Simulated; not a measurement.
Input:

Input:
```yaml
crystal:
  periodic: [false, false, false]
  atoms:
    - {symbol: C, position_ang: [-0.75649777, 0.10525759, -0.01587538]}
    - {symbol: C, position_ang: [0.75649777, -0.10525759, 0.01587538]}
    - {symbol: H, position_ang: [-1.22990057, -0.57589849, -0.74540162]}
    - {symbol: H, position_ang: [-0.99992324, 1.14356223, -0.30390291]}
    - {symbol: H, position_ang: [-1.19853661, -0.09064851, 0.97735913]}
    - {symbol: H, position_ang: [0.99992324, -1.14356223, 0.30390291]}
    - {symbol: H, position_ang: [1.22990057, 0.57589849, 0.74540162]}
    - {symbol: H, position_ang: [1.19853661, 0.09064851, -0.97735913]}
basis:
  gaussian:
    orbitals: def2-TZVPD
hamiltonian:
  xc: {name: wB97X}
total_charge: -1
magnetization: {spin_polarized: true, initial_magnetization: 1}
```

Question: Which total energy does the run end on?

Answer: -79.75931 Eh (wB97X/def2-TZVPD). The basis has 128 functions. This is the doublet anion of ethane at a fixed geometry. Ethane does not bind an extra electron: here it is held only by the finite basis, so the energy belongs to this basis and not to a bound anion.
